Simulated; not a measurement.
The same path of C₂H₈Si (11 atoms, charge 0, multiplicity 1) was run twice with different band settings. Lost on the way: Si1–C2, Si1–H3. Made: C2–H3.

Theory: UKS PBE-D4/def2-SVP.

Relaxed end points:

```xyz
11
Properties=species:S:1:pos:R:3
Si -0.719 -0.115 -0.112
C 0.580 -1.487 -0.024
H -1.420 -0.167 -1.447
H -1.763 -0.340 0.955
C 0.066 1.590 0.124
H 0.117 -2.486 -0.155
H 1.346 -1.361 -0.817
H 1.100 -1.480 0.956
H 0.825 1.789 -0.659
H -0.698 2.392 0.069
H 0.566 1.665 1.111
```

```xyz
11
Properties=species:S:1:pos:R:3
Si -1.367 0.558 -0.510
C 0.547 -1.710 -0.301
H -0.179 -1.121 -0.935
H -1.742 -0.048 0.865
C -0.061 1.781 0.191
H 0.000 -2.553 0.157
H 1.322 -2.074 -1.001
H 1.003 -1.075 0.479
H 0.567 2.248 -0.594
H -0.676 2.598 0.643
H 0.585 1.396 1.007
```

Common settings: movable images 5; climbing image yes; spring 5.0 eV/Å²; optimiser quadratic models (default); force threshold 0.05 eV/Å; iteration limit 60; end points relaxed.

| run | start path |
| --- | --- |
| 1 | through a guess of the saddle point |
| 2 | straight line |

Q: What does each run give, and how far can it be trusted?

A: Run 1: converged after 11 iterations, highest image 2.868 eV above the first end. Neighbouring images differ by up to 1.4 eV, so the band resolves the path poorly. A vibrational analysis at the climbing image gives one clearly imaginary mode, 1116i cm⁻¹: a first-order saddle point.
Run 2: converged after 12 iterations, highest image 2.866 eV above the first end. Neighbouring images differ by up to 1.4 eV, so the band resolves the path poorly. Another band between the same ends (5 images) ends at a top of the same energy, where a vibrational analysis finds 1 clearly imaginary mode.
The orbitals stay closed-shell, which can raise the energy where a bond breaks towards radicals; this wasn't checked here.

Wall times: PBE-D4/def2-SVP relaxation (2 runs, 11 atoms), 7.3 to 10 s each; PBE-D4/def2-SVP vibrational analysis, 50 s; PBE-D4/def2-SVP path search (2 runs, 11 atoms), 79 to 91 s each. They ran on 2 threads of Intel Xeon Platinum 8488C (Sapphire Rapids). Launch command: `dft run input.yaml --threads 2 --pin off --max-ram 3072MiB --backend cpu --events-out ev --progress --plain --runs-dir out`. The times give a sense of scale, and aren't a controlled comparison. The hosts were shared, so the times are rough. The program was a development build.
